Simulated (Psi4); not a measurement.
**HNO (SMILES N=O) at 3 levels**

We compute a comparison of 3 runs (HF/6-31G*, PBE/6-31+G*, OMP2/def2-TZVPP) of HNO. 

The results are computed with Psi4 1.11.

**1. The structure to begin with**

HNO: 3 atoms, total charge 0, spin state singlet. As SMILES, `N=O`. Geometry: relaxed at GFN2-xTB.

Bond lengths: N1–O2 1.201 Å, N1–H3 1.062 Å. Angles: O2–N1–H3 112.4°.

**2. The energy at HF/6-31G(d) (spherical functions) (run 1)**

hno.py

```python
import psi4

psi4.set_memory('1600 MB')
psi4.set_num_threads(1)
psi4.set_output_file('output.dat', False)

mol = psi4.geometry("""
N     -0.275940     0.297220    -0.114780
O      0.768580     0.418030     0.466150
H     -0.492640    -0.715240    -0.351380
units angstrom
symmetry c1
""")

psi4.set_options({
    'reference': 'rhf',
    'puream': True,
    'e_convergence': 1e-09,
    'd_convergence': 1e-08,
    'scf_type': 'pk',
})

energy_value, wavefunction = psi4.energy('scf/6-31G*', return_wfn=True)
print('E =', round(energy_value, 9))
```

On the command line:

```bash
$ python hno.py
```

output.dat:

```text
Psi4 1.11 release

   => Loading Basis Set <=

    Name: 6-31G*
    Role: ORBITAL
    Keyword: BASIS

         ---------------------------------------------------------
                                   SCF
                              RHF Reference
                        1 Threads,   1525 MiB Core
         ---------------------------------------------------------

  ==> Geometry <==

    Molecular point group: c1
    Full point group: Cs

    Geometry (in Angstrom), charge = 0, multiplicity = 1:

       Center              X                  Y                   Z               Mass
    ------------   -----------------  -----------------  -----------------  -----------------
         N           -0.606673076837    -0.029569252969     0.000000000000    14.003074004430
         O            0.588461167544     0.091883986220    -0.000000000000    15.994914619570
         H           -0.909977536798    -1.047419981793     0.000000000000     1.007825032230

  Running in c1 symmetry.

[... 75 lines left out ...]
                        Total Energy        Delta E     RMS |[F,P]|
[... 2 lines left out ...]
   @RHF iter   1:  -129.74670844804155   -6.42509e-01   9.12164e-03 DIIS/ADIIS
[... 1 line left out ...]
   @RHF iter   3:  -129.78075976590506   -1.12370e-02   1.44335e-03 DIIS/ADIIS
[... 1 line left out ...]
   @RHF iter   5:  -129.78165823572914   -4.30183e-05   7.36804e-05 DIIS
[... 1 line left out ...]
   @RHF iter   7:  -129.78166597895586   -1.33537e-06   1.25332e-05 DIIS
[... 1 line left out ...]
   @RHF iter   9:  -129.78166616067958   -5.45975e-09   3.55755e-07 DIIS
[... 1 line left out ...]
   @RHF iter  11:  -129.78166616081901   -5.59908e-12   1.56067e-08 DIIS
[... 1 line left out ...]
  Energy and wave function converged.
[... 23 lines left out ...]
    Final Occupation by Irrep:
              A
    DOCC [     8 ]
    NA   [     8 ]
    NB   [     8 ]

  @RHF Final Energy:  -129.78166616081944

   => Energetics <=

    Nuclear Repulsion Energy =             30.4051266689100146
    One-Electron Energy =                -237.7565412376723373
    Two-Electron Energy =                  77.5697484079428676
    Total Energy =                       -129.7816661608194408

Computation Completed

Properties will be evaluated at   0.000000,   0.000000,   0.000000 [a0]

Properties computed using the SCF density matrix

 Multipole Moments:

 ------------------------------------------------------------------------------------
     Multipole            Electronic (a.u.)      Nuclear  (a.u.)        Total (a.u.)
 ------------------------------------------------------------------------------------

 L = 1.  Multiply by 2.5417464519 to convert [e a0] to [Debye]
 Dipole X            :          0.4046046           -0.8484865           -0.4438820
 Dipole Y            :          0.2971500           -0.9813969           -0.6842469
 Dipole Z            :         -0.0000000            0.0000000           -0.0000000
 Magnitude           :                                                    0.8156132

 ------------------------------------------------------------------------------------

	total time  =          1 seconds =       0.02 minutes
```

On the terminal:

```text
E = -129.781666161
```

Run time: 1.3 s. Hardware: 1 thread of Intel Xeon Platinum 8488C (Sapphire Rapids), shared host; peak memory 0.19 GiB.

**3. Energy and gradient at PBE/6-31+G(d) (spherical functions) (run 2)**

calc.inp

```
memory 1600 mb

molecule {
  0 1
  N
  O 1 r2
  H 1 r3 2 a3

  r2 = 1.20129
  r3 = 1.06208
  a3 = 112.39593
  units angstrom
  symmetry c1
}

set globals {
  puream               true
  e_convergence        1e-09
  d_convergence        1e-08
  scf_type             pk
  dft_radial_points    99
  dft_spherical_points 590
}

e, wfn = gradient('pbe/6-31+G*', return_wfn=True)
oeprop(wfn, 'WIBERG_LOWDIN_INDICES', 'MULLIKEN_CHARGES', 'LOWDIN_CHARGES', title='PBE')
```

On the command line:

```bash
$ psi4 -i calc.inp -o calc.out -n 1
```

calc.out, shortened:

```text
[...]
  Running in c1 symmetry.
[...]
   @RKS iter   3:  -130.32881755117421   -2.03244e-01   4.71746e-03 DIIS/ADIIS
[...]
   @RKS iter   9:  -130.34199577586159   -4.21210e-11   8.01234e-08 DIIS
[...]
  Mulliken Charges: (a.u.)
   Center  Symbol    Alpha    Beta     Spin     Total
       1     N     3.64817  3.64817  0.00000 -0.29634
       2     O     4.00229  4.00229  0.00000 -0.00458
       3     H     0.34954  0.34954  0.00000  0.30093
   Total alpha =  8.00000, Total beta =  8.00000, Total charge =  0.00000
  Lowdin Charges: (a.u.)
   Center  Symbol    Alpha    Beta     Spin     Total
       1     N     3.53477  3.53477  0.00000 -0.06953
       2     O     4.09365  4.09365  0.00000 -0.18730
       3     H     0.37158  0.37158  0.00000  0.25683
[...]
```

Wall time 4.5 s (1 thread of Intel Xeon Platinum 8488C (Sapphire Rapids), shared host); peak memory 0.4 GiB.

**4. Energy and one-electron properties at OMP2/def2-TZVPP (run 3)**

calc.inp

```
memory 1600 mb

molecule m {
  0 1
  N     -0.275940     0.297220    -0.114780
  O      0.768580     0.418030     0.466150
  H     -0.492640    -0.715240    -0.351380
  units angstrom
}

set basis def2-TZVPP
set reference rhf
set scf_type direct
set mp2_type conv

e, wfn = energy("omp2", return_wfn=True)
oeprop(wfn, "MULLIKEN_CHARGES", "MULTIPOLE(3)", "MAYER_INDICES", "LOWDIN_CHARGES", "DIPOLE")
```

On the command line:

```bash
$ psi4 calc.inp calc.out -n 1
```

calc.out, shortened:

```text
[...]
  Running in cs symmetry.
[...]
   @DF-RHF iter   7:  -129.84260308398021   -9.14499e-07   6.37018e-06 DIIS
[...]
   @RHF iter  13:  -129.84265862322846   -1.29843e+02   9.58289e-06 DIIS
[...]
  Mulliken Charges: (a.u.)
   Center  Symbol    Alpha    Beta     Spin     Total
       1     N     3.48836  3.48836  0.00000  0.02328
       2     O     4.08246  4.08246  0.00000 -0.16493
       3     H     0.42917  0.42917  0.00000  0.14165
   Total alpha =  8.00000, Total beta =  8.00000, Total charge =  0.00000
  Lowdin Charges: (a.u.)
   Center  Symbol    Alpha    Beta     Spin     Total
       1     N     3.48653  3.48653  0.00000  0.02694
       2     O     3.97351  3.97351  0.00000  0.05298
       3     H     0.53996  0.53996  0.00000 -0.07992
[...]
```

Wall time 8.4 s (1 thread of Intel Xeon Platinum 8488C (Sapphire Rapids), shared host); peak memory 0.26 GiB.

Atomic charges (e):

```
atom  Löwdin  Mulliken
  N1  +0.027    +0.023
  O2  +0.053    -0.165
  H3  -0.080    +0.142
```

**5. All runs side by side**

| run | level | task | integrals | symmetry | energy (Eh) | dipole moment (D) | HOMO energy (eV) | LUMO energy (eV) | wall time |
| --- | --- | --- | --- | --- | --- | --- | --- | --- | --- |
| 1 | HF/6-31G* (spherical functions) | energy | pk | c1 | -129.781666 | 2.07 | -11.38 | 2.62 | 1.3 s |
| 2 | PBE/6-31+G* (spherical functions) | gradient | pk | c1 | -130.341996 | 1.73 | -5.46 | -4.39 | 4.5 s |
| 3 | OMP2/def2-TZVPP | properties | direct | auto | -130.321804 | – | -11.52 | 2.22 | 8.4 s |

**6. Results**

```
                                    quantity          value
                         run 3: total energy  -130.32180 Eh
  run 3: HOMO energy (Hartree–Fock orbitals)      -11.52 eV
  run 3: LUMO energy (Hartree–Fock orbitals)        2.22 eV
run 3: HOMO–LUMO gap (Hartree–Fock orbitals)       13.74 eV
                   run 3: correlation energy     -479.1 mEh
```

What this shows: All runs together took 14 s, the longest 8.4 s.
